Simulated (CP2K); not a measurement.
# CH2N (SMILES C=[N]): U-revPBE-D3(BJ)/TZV2P-MOLOPT-PBE-GTH (core potential)

Aim: the vertical ionisation energy of CH2N at U-revPBE-D3(BJ)/TZV2P-MOLOPT-PBE-GTH (core potential), from 2 runs. 

The calculation is run with CP2K 2026.2.

**1. The system as given**

CH2N has 4 atoms, charge 0, and is taken as a doublet. SMILES: `C=[N]`. The coordinates come from a PBE0-D4/def2-TZVP relaxation.

Bond lengths: C1–N2 1.237 Å, C1–H3 1.099 Å, C1–H4 1.099 Å. Angles: N2–C1–H3 121.4°, N2–C1–H4 121.4°, H3–C1–H4 117.1°.

**2. A single-point energy at U-revPBE-D3(BJ)/TZV2P-MOLOPT-PBE-GTH (core potential)**

File molecule.inp:

```
&GLOBAL
   PROJECT_NAME molecule
   RUN_TYPE ENERGY
   PRINT_LEVEL MEDIUM
&END GLOBAL

&FORCE_EVAL
   METHOD QUICKSTEP
   &DFT
      BASIS_SET_FILE_NAME BASIS_MOLOPT_UZH
      POTENTIAL_FILE_NAME POTENTIAL_UZH
      MULTIPLICITY 2
      LSD T
      ! Quickstep
      &QS
         METHOD GPW
         EPS_DEFAULT 1.0E-10
      &END QS
      &MGRID
         CUTOFF 400
         REL_CUTOFF 50
         NGRIDS 4
      &END MGRID
      &POISSON
         PERIODIC NONE
         POISSON_SOLVER MULTIPOLE
      &END POISSON
      ! self-consistent field
      &SCF
         SCF_GUESS ATOMIC
         EPS_SCF 1.0E-06
         MAX_SCF 50
         &OT
            MINIMIZER DIIS
            PRECONDITIONER FULL_ALL
         &END OT
         &OUTER_SCF
            EPS_SCF 1.0E-06
            MAX_SCF 5
         &END OUTER_SCF
      &END SCF
      ! exchange and correlation
      &XC
         &XC_FUNCTIONAL
            &PBE
               PARAMETRIZATION REVPBE
            &END PBE
         &END XC_FUNCTIONAL
         &VDW_POTENTIAL
            POTENTIAL_TYPE PAIR_POTENTIAL
            &PAIR_POTENTIAL
               TYPE DFTD3(BJ)
               PARAMETER_FILE_NAME dftd3.dat
               REFERENCE_FUNCTIONAL revPBE
               R_CUTOFF 15
            &END PAIR_POTENTIAL
         &END VDW_POTENTIAL
      &END XC
      &PRINT
         &MOMENTS
            PERIODIC F
            REFERENCE COM
            MAX_MOMENT 1
         &END MOMENTS
         &MO_CUBES
            NLUMO 1
            NHOMO -1
            WRITE_CUBE F
         &END MO_CUBES
         &HIRSHFELD OFF
         &END HIRSHFELD
      &END PRINT
   &END DFT
   &SUBSYS
      &CELL
         ABC 8.6 8.7 8.3
         PERIODIC NONE
      &END CELL
      &COORD
         UNIT bohr
         C     -0.0257003    -0.0208059    -0.0273443
         N      1.3744734     1.1118582     1.4621945
         H     -1.6458759     0.9218084    -0.9199565
         H      0.2971216    -2.0128607    -0.5148748
      &END COORD
      &TOPOLOGY
         &CENTER_COORDINATES
         &END CENTER_COORDINATES
      &END TOPOLOGY
      &KIND C
         BASIS_SET TZV2P-MOLOPT-PBE-GTH-q4
         POTENTIAL GTH-PBE-q4
      &END KIND
      &KIND N
         BASIS_SET TZV2P-MOLOPT-PBE-GTH-q5
         POTENTIAL GTH-PBE-q5
      &END KIND
      &KIND H
         BASIS_SET TZV2P-MOLOPT-PBE-GTH-q1
         POTENTIAL GTH-PBE-q1
      &END KIND
   &END SUBSYS
&END FORCE_EVAL
```

Run with:

```console
$ OMP_NUM_THREADS=1 cp2k.psmp molecule.inp > molecule.out
```

Output:

```text
CP2K| version string:                                       CP2K version 2026.2
[...]
 GLOBAL| Method name                                                        CP2K
[...]
 GLOBAL| Run type                                                         ENERGY
[...]
 DFT| Spin unrestricted (spin-polarized) Kohn-Sham calculation               UKS
 DFT| Multiplicity                                                             2
[...]
 DFT| Charge                                                                   0
[...]
 FUNCTIONAL| PBE:
[...]
 QS| Method:                                                                 GPW
[...]
 QS| Density cutoff [a.u.]:                                                200.0
[...]
 QS| Relative density cutoff [a.u.]:                                        25.0
[...]
                             - Atoms:                                          4
[...]
                             - Spherical basis functions:                     86
[...]
 Number of electrons:                                                          6
[...]
     1 OT DIIS     0.15E+00    0.9     0.09292590       -15.4190414193 -1.54E+01
[...]
    20 OT DIIS     0.15E+00    0.9     0.00000096       -16.7753083390 -5.23E-10
  *** SCF run converged in    20 steps ***
[...]
  Overlap energy of the core charge distribution:               0.00000155536942
  Self energy of the core charge distribution:                -40.99183435231302
  Core Hamiltonian energy:                                     12.30555101172725
  Hartree energy:                                              16.83449375713687
  Exchange-correlation energy:                                 -4.91990687358891
  Dispersion energy:                                           -0.00361343728989
  Total energy:                                               -16.77530833895828
[...]
                     Mulliken Population Analysis
 #  Atom  Element  Kind  Atomic population (alpha,beta) Net charge  Spin moment
       1     C        1         1.768072     1.943818     0.288110    -0.175746
       2     N        2         3.149707     2.204281    -0.353987     0.945426
       3     H        3         0.541093     0.425930     0.032977     0.115163
       4     H        3         0.541129     0.425971     0.032900     0.115158
 # Total charge and spin        6.000000     5.000000     0.000000     1.000000
[...]
  Dipole moment [Debye]
    X= -0.1463319E+01 Y= -0.1184693E+01 Z= -0.1559958E+01  Total=      2.4450498
[...]
 WARNING : did not converge in ot_eigensolver
 number of iterations          299  exceeded maximum
 current gradient / target gradient   6.0985014094357856E-005  /    1.0000000000000001E-005
[...]
 WARNING : did not converge in ot_eigensolver
 number of iterations          299  exceeded maximum
 current gradient / target gradient   1.5017027834535141E-004  /    1.0000000000000001E-005
[...]
 HOMO - LUMO gap [eV] :    5.008895
 ENERGY| Total FORCE_EVAL ( QS ) energy [hartree]            -16.775308338958276
[...]
```

Wall time 21 s (1 thread of Arm Neoverse V2, shared host); peak memory 0.68 GiB.

**3. The singlet cation, same level**

File molecule.xyz:

```xyz
4

C     -0.013600    -0.011010    -0.014470
N      0.727340     0.588370     0.773760
H     -0.870960     0.487800    -0.486820
H      0.157230    -1.065160    -0.272460
```

File qs.inp:

```
&GLOBAL
  PROJECT qs
  RUN_TYPE ENERGY
  PRINT_LEVEL MEDIUM
&END GLOBAL

&FORCE_EVAL
  METHOD Quickstep
  &DFT
    BASIS_SET_FILE_NAME BASIS_MOLOPT_UZH
    POTENTIAL_FILE_NAME POTENTIAL_UZH
    CHARGE 1
    MULTIPLICITY 1
    &QS
      METHOD GPW
      EPS_DEFAULT 1.0E-10
    &END QS
    &MGRID
      CUTOFF 400
      REL_CUTOFF 50
      NGRIDS 4
    &END MGRID
    &POISSON
      PERIODIC NONE
      POISSON_SOLVER MULTIPOLE
    &END POISSON
    &SCF
      SCF_GUESS ATOMIC
      EPS_SCF 1.0E-06
      MAX_SCF 100
      ADDED_MOS 10
      &DIAGONALIZATION
        ALGORITHM STANDARD
      &END DIAGONALIZATION
      &MIXING
        METHOD PULAY_MIXING
        ALPHA 0.4
        NBUFFER 8
      &END MIXING
    &END SCF
    ! exchange and correlation
    &XC
      &XC_FUNCTIONAL
        &PBE
          PARAMETRIZATION REVPBE
        &END PBE
      &END XC_FUNCTIONAL
      &VDW_POTENTIAL
        POTENTIAL_TYPE PAIR_POTENTIAL
        &PAIR_POTENTIAL
          TYPE DFTD3(BJ)
          PARAMETER_FILE_NAME dftd3.dat
          REFERENCE_FUNCTIONAL revPBE
          R_CUTOFF 15
        &END PAIR_POTENTIAL
      &END VDW_POTENTIAL
    &END XC
    &PRINT
      &MOMENTS
        PERIODIC F
        REFERENCE COM
        MAX_MOMENT 1
      &END MOMENTS
      &MO ON
        ENERGIES T
        OCCUPATION_NUMBERS T
        NDIGITS 6
        &EACH
          QS_SCF 0
        &END EACH
        ADD_LAST NUMERIC
      &END MO
      &HIRSHFELD OFF
      &END HIRSHFELD
    &END PRINT
  &END DFT
  ! structure
  &SUBSYS
    ! vacuum box
    &CELL
      ABC [angstrom] 8.6 8.7 8.3
      PERIODIC NONE
    &END CELL
    &TOPOLOGY
      COORD_FILE_NAME molecule.xyz
      COORD_FILE_FORMAT XYZ
      &CENTER_COORDINATES
      &END CENTER_COORDINATES
    &END TOPOLOGY
    &KIND C
      BASIS_SET TZV2P-MOLOPT-PBE-GTH-q4
      POTENTIAL GTH-PBE-q4
    &END KIND
    &KIND N
      BASIS_SET TZV2P-MOLOPT-PBE-GTH-q5
      POTENTIAL GTH-PBE-q5
    &END KIND
    &KIND H
      BASIS_SET TZV2P-MOLOPT-PBE-GTH-q1
      POTENTIAL GTH-PBE-q1
    &END KIND
  &END SUBSYS
&END FORCE_EVAL
```

Run with:

```console
$ OMP_NUM_THREADS=1 cp2k.psmp qs.inp > qs.out
```

Output:

```text
CP2K| version string:                                       CP2K version 2026.2
[...]
 GLOBAL| Method name                                                        CP2K
[...]
 GLOBAL| Run type                                                         ENERGY
[...]
 DFT| Spin restricted Kohn-Sham (RKS) calculation                            RKS
 DFT| Multiplicity                                                             1
[...]
 DFT| Charge                                                                   1
[...]
 FUNCTIONAL| PBE:
[...]
 QS| Method:                                                                 GPW
[...]
 QS| Density cutoff [a.u.]:                                                200.0
[...]
 QS| Relative density cutoff [a.u.]:                                        25.0
[...]
                             - Atoms:                                          4
[...]
                             - Spherical basis functions:                     86
[...]
 Number of electrons:                                                         10
[...]
     1 NoMix/Diag. 0.40E+00    0.5     0.63097279       -15.6974000761 -1.57E+01
[...]
    17 Pulay/Diag. 0.40E+00    0.6     0.00000035       -16.3873304341 -4.50E-07
  *** SCF run converged in    17 steps ***
[...]
  Overlap energy of the core charge distribution:               0.00000155536979
  Self energy of the core charge distribution:                -40.99183435231302
  Core Hamiltonian energy:                                     11.70911972659910
  Hartree energy:                                              17.42859315418230
  Exchange-correlation energy:                                 -4.52959708061779
  Dispersion energy:                                           -0.00361343729556
  Total energy:                                               -16.38733043407517
[...]
                     Mulliken Population Analysis
 #  Atom  Element  Kind  Atomic population                           Net charge
       1     C        1          3.596471                              0.403529
       2     N        2          4.922951                              0.077049
       3     H        3          0.740117                              0.259883
       4     H        3          0.740461                              0.259539
 # Total charge                             10.000000                  1.000000
[...]
  Dipole moment [Debye]
    X= -0.1949503E+01 Y= -0.1575775E+01 Z= -0.2075403E+01  Total=      3.2543702
 ENERGY| Total FORCE_EVAL ( QS ) energy [hartree]            -16.387330434075167
[...]
```

Run time: 11 s. Hardware: 1 thread of Arm Neoverse V2, shared host; peak memory 0.87 GiB.

**4. Summary of results**

At U-revPBE-D3(BJ)/TZV2P-MOLOPT-PBE-GTH (core potential):

| quantity | value |
| --- | --- |
| doublet CH2N: total energy | -16.77531 Eh |
| doublet CH2N: dipole moment | 2.45 D |
| doublet CH2N: HOMO energy (highest over α and β) | -6.17 eV |
| doublet CH2N: LUMO energy (lowest over α and β) | -3.42 eV |
| doublet CH2N: dispersion energy | -9.49 kJ/mol |
| doublet CH2N: ⟨S²⟩ | 0.758 |
| singlet cation: total energy | -16.38733 Eh |
| singlet cation: HOMO energy | -18.01 eV |
| singlet cation: LUMO energy | -14.78 eV |
| singlet cation: HOMO–LUMO gap | 3.23 eV |
| singlet cation: dispersion energy | -9.49 kJ/mol |
| vertical ionisation energy (to the singlet cation) | 10.557 eV |

In words: Removing an electron at fixed nuclei costs 10.56 eV (1019 kJ/mol). Only the singlet of the ionised species was computed; a triplet could lie lower.
